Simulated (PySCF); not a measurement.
Species: C4H4ClF.
SMILES with atom numbers: `[F:1][C@H:2]([Cl:3])[C:4]1=[CH:5][CH2:6]1`

Definitions: NICS(0) = −σiso at the ring centroid; NICS(1) = −σiso and NICS(1)zz = −σzz at ±1 Å along the ring normal z. Level: GIAO PBE0/pcSseg-1 (PySCF, non-relativistic, gas phase) on the GFN2-xTB geometry, one conformer.

Ring bond lengths (Å), with Mayer bond orders in brackets: C4–C5 1.302 (1.71), C5–C6 1.502 (0.94), C6–C4 1.502 (0.90).

Problem. What do the NICS probes read (ppm)?

Solution. 
```
    ring                                                    type  NICS(0)  NICS(1), two faces  NICS(1)zz, two faces  rms pucker (Å)  centre to ring atoms, mean (Å)
C4–C5–C6  3-membered carbocycle; formal bonds 1 double, 2 single    -30.2         -6.9 / -7.1         -14.4 / -15.6            0.00                            0.83
```

Problem. What can be read from them?

Solution. 
- C4–C5–C6: mean NICS(1)zz -15.0 ppm, shielded. C6 has four or more neighbours, so the value isn't read as a sign of a π ring current. NICS(0) lies 23 ppm below the mean NICS(1).

Problem. What are the shieldings of the ring atoms and their hydrogens in the same run (means over atoms taken as equivalent)?

Solution. 
| atoms | environment | σ isotropic (ppm) | principal values of the symmetric part, first atom (ppm) |
| --- | --- | --- | --- |
| C4 | fully substituted alkene carbon | 61.7 | -83.6, 106.7, 162.0 |
| C5 | alkene CH carbon | 70.0 | -63.0, 91.1, 181.8 |
| C6 | allylic carbon | 175.2 | 138.5, 149.9, 237.4 |
| H on C5 | vinylic hydrogen | 24.41 | 20.5, 24.6, 28.0 |
| H on C6 | methylene hydrogen | 30.35 | 25.1, 27.7, 38.3 |
| H on C6 | methylene hydrogen | 30.39 | 25.0, 27.0, 39.2 |

The run took 9.9 s on one thread, Intel Xeon Platinum 8488C (x86_64), no GPU (shared host), and the process peaked at 0.63 GiB of memory. This is the whole shielding run at PBE0/pcSseg-1, SCF included.

Conformer computed: `[F:1][C@H:2]([Cl:3])[C:4]1=[CH:5][CH2:6]1`: F1–C2–C4–C5 14°.
